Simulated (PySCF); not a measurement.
# AlH2Cl (SMILES [H][Al]([H])[Cl]): CCSDTQ/STO-3G

Aim: the energy change on altering one bond length of AlH2Cl at CCSDTQ/STO-3G, from 2 runs. The job is set up through a Python script.

The results are computed with PySCF 2.14.0.

9 further runs of the same task are left out: 9 set aside as unsound or not needed.

## (1) The molecule

AlH2Cl: 4 atoms, total charge 0, spin state singlet. SMILES: `[H][Al]([H])[Cl]`. Geometry: a GFN2-xTB relaxation, a rough one for these elements and not checked as a minimum.

Bond lengths: Al1–Cl4 2.014 Å, Al1–H2 1.538 Å, Al1–H3 1.538 Å. Angles: H2–Al1–Cl4 121.9°, H3–Al1–Cl4 121.9°, H2–Al1–H3 116.1°.

## (2) A single-point energy at CCSDTQ/STO-3G

The input, job.py:

```python
# AlH2Cl
from pyscf import gto, scf, cc

mol = gto.M(
    atom='''
Al   0.049780   0.082930  -0.002200
H    1.587020   0.109500   0.013310
H   -0.651090   1.451440  -0.019500
Cl  -0.985710  -1.643880   0.008400
''',
    basis='sto-3g',
    verbose=3,
    spin=0,
    max_memory=1860,
)

hf = scf.RHF(mol)
hf.conv_tol = 1e-10
hf.kernel()
if not hf.converged:
    hf = hf.newton().run(hf.mo_coeff, hf.mo_occ)

mycc = cc.CCSDTQ(hf, frozen=10)
mycc.kernel()
energy = mycc.e_tot
print('E = %.10f Eh' % energy)
```

On the command line:

```
$ OMP_NUM_THREADS=1 python job.py
```

What it wrote:

```text
converged SCF energy = -694.830607383862
_make_eris_incore_RCCSDTQ

WARN: A large `blksize` is being used, which may cause large memory consumption
      for storing contraction intermediates. If memory is sufficient, consider using
      `pyscf.cc.rccsdtq_highm.RCCSDTQ` instead.

RCCSDTQ converged
E(RCCSDTQ) = -694.8773878838418   E_corr = -0.04678049997987752
E_corr(same-spin) = -0.00244455452636317
E_corr(oppo-spin) = -0.0443359454535144
E = -694.8773878838 Eh
```

Wall time 3.3 s (1 thread of Arm Neoverse V2, shared host); peak memory 0.11 GiB.

## (3) The distorted shape, same level

The input, job.py:

```python
from pyscf import gto, scf, cc

mol = gto.Mole()
mol.atom = '''
Al      -1.180026       0.061674      -0.014608
H        1.587020       0.109500       0.013310
H       -1.880896       1.430184      -0.031908
Cl      -2.215516      -1.665136      -0.004008
'''
mol.max_memory = 1860
mol.verbose = 4
mol.charge = 0
mol.basis = 'sto-3g'
mol.build()

hf = scf.RHF(mol)
hf.conv_tol = 1e-10
hf.kernel()
if not hf.converged:
    hf = hf.newton().run(hf.mo_coeff, hf.mo_occ)

mycc = cc.CCSDTQ(hf, frozen=10)
mycc.kernel()
energy = mycc.e_tot
print(f'total energy: {energy:.8f} hartree')
```

On the command line:

```
$ OMP_NUM_THREADS=1 python job.py
```

What it wrote:

```text
PySCF version 2.14.0

[INPUT] num. atoms = 4
[INPUT] num. electrons = 32
[INPUT] charge = 0
[INPUT] spin (= nelec alpha-beta = 2S) = 0
[INPUT] symmetry False subgroup None
[INPUT] Mole.unit = angstrom
[INPUT] Symbol           X                Y                Z      unit          X                Y                Z       unit  Magmom
[INPUT]  1 Al    -1.180026000000   0.061674000000  -0.014608000000 AA   -2.229925959866   0.116546969006  -0.027605119228 Bohr   0.0
[INPUT]  2 H      1.587020000000   0.109500000000   0.013310000000 AA    2.999033154207   0.206925010640   0.025152254718 Bohr   0.0
[INPUT]  3 H     -1.880896000000   1.430184000000  -0.031908000000 AA   -3.554378308790   2.702656067735  -0.060297381183 Bohr   0.0
[INPUT]  4 Cl    -2.215516000000  -1.665136000000  -0.004008000000 AA   -4.186718464592  -3.146651000154  -0.007574022307 Bohr   0.0

nuclear repulsion = 70.2170809025873
number of shells = 12
number of NR pGTOs = 60
number of NR cGTOs = 20
basis = sto-3g
ecp = {}

******** <class 'pyscf.scf.hf.RHF'> ********
method = RHF
initial guess = minao
damping factor = 0
level_shift factor = 0
DIIS = <class 'pyscf.scf.diis.CDIIS'>
diis_start_cycle = 1
diis_space = 8
diis_damp = 0
SCF conv_tol = 1e-10
SCF conv_tol_grad = None
SCF max_cycles = 50
direct_scf = True
direct_scf_tol = 1e-13
Set gradient conv threshold to 1e-05
Initial guess from minao.
init E= -693.966760236984
  HOMO = -0.189037222392411  LUMO = 0.00664496646930623  gap/eV = 5.32478
cycle= 1 E= -694.500570055265  delta_E= -0.534  |g|= 0.307  |ddm|= 2.07
  HOMO = -0.125990205332835  LUMO = 0.135432936880502  gap/eV = 7.11369
cycle= 2 E= -694.561775065355  delta_E= -0.0612  |g|= 0.175  |ddm|= 1.39
  HOMO = -0.178479143729512  LUMO = 0.138870323589934  gap/eV = 8.63552
cycle= 3 E= -694.584489881095  delta_E= -0.0227  |g|= 0.0244  |ddm|= 0.551
  HOMO = -0.182379977490678  LUMO = 0.153488640871053  gap/eV = 9.13945
cycle= 4 E= -694.585022547469  delta_E= -0.000533  |g|= 0.00401  |ddm|= 0.0702
  HOMO = -0.181199747944857  LUMO = 0.151832065035835  gap/eV = 9.06226
cycle= 5 E= -694.585039913194  delta_E= -1.74e-05  |g|= 0.000382  |ddm|= 0.016
  HOMO = -0.181268471023696  LUMO = 0.151859387554196  gap/eV = 9.06487
cycle= 6 E= -694.585040064642  delta_E= -1.51e-07  |g|= 6.99e-05  |ddm|= 0.00132
  HOMO = -0.181259474561391  LUMO = 0.151867437152418  gap/eV = 9.06484
cycle= 7 E= -694.585040070015  delta_E= -5.37e-09  |g|= 9.02e-06  |ddm|= 0.00027
  HOMO = -0.18126156387873  LUMO = 0.151866247505668  gap/eV = 9.06487
cycle= 8 E= -694.585040070097  delta_E= -8.2e-11  |g|= 1.36e-06  |ddm|= 3.39e-05
  HOMO = -0.181260411981878  LUMO = 0.151866227756989  gap/eV = 9.06484
Extra cycle  E= -694.585040070099  delta_E= -1.59e-12  |g|= 5.42e-07  |ddm|= 4.52e-06
converged SCF energy = -694.585040070099

******** <class 'pyscf.cc.rccsdtq.RCCSDTQ'> ********
RCCSDTQ nocc = 6, nmo = 10
Allocating only the i<=j<=k<=l part of the T4 amplitude in memory
frozen orbitals 10
max_cycle = 50
conv_tol = 1e-07
conv_tol_normt = 1e-06
diis with the T4 amplitude
diis_space = 6
diis_start_cycle = 0
diis_start_energy_diff = 1e+09
einsum_backend: numpy
_make_eris_incore_RCCSDTQ
blksize  4

WARN: A large `blksize` is being used, which may cause large memory consumption
      for storing contraction intermediates. If memory is sufficient, consider using
      `pyscf.cc.rccsdtq_highm.RCCSDTQ` instead.

Approximate memory usage estimate
    T4 memory                 252 KB
    R4 memory                 252 KB
    Symmetrized T4 memory     224 KB
    ERIs memory              78.1 KB
    T1-ERIs memory           78.1 KB
    Intermediates memory      144 KB
Init t2, MP2 energy = -694.660812154927  E_corr(MP2) -0.075772084828
Init E_corr(RCCSDTQ) = -0.075772084828238
cycle =  1  E_corr(RCCSDTQ) = -0.102036985331  dE = -2.626490050255e-02  norm(d tamps) = 1.56166004e-01
cycle =  2  E_corr(RCCSDTQ) = -0.118774800943  dE = -1.673781561270e-02  norm(d tamps) = 8.77732309e-02
cycle =  3  E_corr(RCCSDTQ) = -0.130117898350  dE = -1.134309740660e-02  norm(d tamps) = 4.44648286e-02
cycle =  4  E_corr(RCCSDTQ) = -0.132238647554  dE = -2.120749204191e-03  norm(d tamps) = 1.44928143e-02
cycle =  5  E_corr(RCCSDTQ) = -0.132032236967  dE =  2.064105872682e-04  norm(d tamps) = 4.43933068e-03
cycle =  6  E_corr(RCCSDTQ) = -0.132104862614  dE = -7.262564744723e-05  norm(d tamps) = 3.05528275e-03
cycle =  7  E_corr(RCCSDTQ) = -0.132398206818  dE = -2.933442038819e-04  norm(d tamps) = 1.11016945e-03
cycle =  8  E_corr(RCCSDTQ) = -0.132289390621  dE =  1.088161975084e-04  norm(d tamps) = 5.95356763e-04
cycle =  9  E_corr(RCCSDTQ) = -0.132299487149  dE = -1.009652801889e-05  norm(d tamps) = 2.57400965e-04
cycle = 10  E_corr(RCCSDTQ) = -0.132283050226  dE =  1.643692264225e-05  norm(d tamps) = 1.45163243e-04
cycle = 11  E_corr(RCCSDTQ) = -0.132283229347  dE = -1.791210851587e-07  norm(d tamps) = 3.71108186e-05
cycle = 12  E_corr(RCCSDTQ) = -0.132282656716  dE =  5.726312886922e-07  norm(d tamps) = 1.88575930e-05
cycle = 13  E_corr(RCCSDTQ) = -0.132282778891  dE = -1.221747205626e-07  norm(d tamps) = 8.95132270e-06
cycle = 14  E_corr(RCCSDTQ) = -0.132282739411  dE =  3.947943430505e-08  norm(d tamps) = 3.64702352e-06
cycle = 15  E_corr(RCCSDTQ) = -0.132282752463  dE = -1.305153210507e-08  norm(d tamps) = 1.33475441e-06
cycle = 16  E_corr(RCCSDTQ) = -0.132282738692  dE =  1.377084490883e-08  norm(d tamps) = 6.98482654e-07
RCCSDTQ converged
E(RCCSDTQ) = -694.7173228087909   E_corr = -0.1322827386919789
E_corr(same-spin) = -0.00353806853778095
E_corr(oppo-spin) = -0.128744670154198
total energy: -694.71732281 hartree
```

Wall time 4.2 s (1 thread of Arm Neoverse V2, shared host); peak memory 0.11 GiB.

## (4) Results

Level: CCSDTQ/STO-3G, 10 core orbitals frozen.

| quantity | value |
| --- | --- |
| first shape: total energy | -694.87739 Eh |
| first shape: dipole moment (Hartree–Fock density) | 2.31 D |
| first shape: HOMO energy (Hartree–Fock orbitals) | -9.39 eV |
| first shape: LUMO energy (Hartree–Fock orbitals) | 7.94 eV |
| first shape: HOMO–LUMO gap (Hartree–Fock orbitals) | 17.34 eV |
| first shape: correlation energy (10 core orbitals frozen) | -46.8 mEh |
| first shape: T1 diagnostic | 0.007 |
| distorted shape: total energy | -694.71732 Eh |
| distorted shape: dipole moment (Hartree–Fock density) | 2.13 D |
| distorted shape: HOMO energy (Hartree–Fock orbitals) | -4.93 eV |
| distorted shape: LUMO energy (Hartree–Fock orbitals) | 4.13 eV |
| distorted shape: HOMO–LUMO gap (Hartree–Fock orbitals) | 9.06 eV |
| distorted shape: correlation energy (10 core orbitals frozen) | -132.3 mEh |
| distorted shape: T1 diagnostic | 0.039 |
| energy change with the Al1–H2 bond stretched from 1.538 to 2.768 Å | 4.356 eV |

In words: With the Al1–H2 bond stretched from 1.538 to 2.768 Å the energy rises by 4.36 eV (100 kcal/mol). The first shape isn't relaxed at this level, so the change isn't measured from a minimum. The minimal basis adds a large error of its own. Mulliken charges (first shape) of the mean-field density run from -0.50 on Cl4 to +1.00 on Al1. Mulliken charges (distorted shape) of the mean-field density run from -0.47 on Cl4 to +0.97 on Al1.
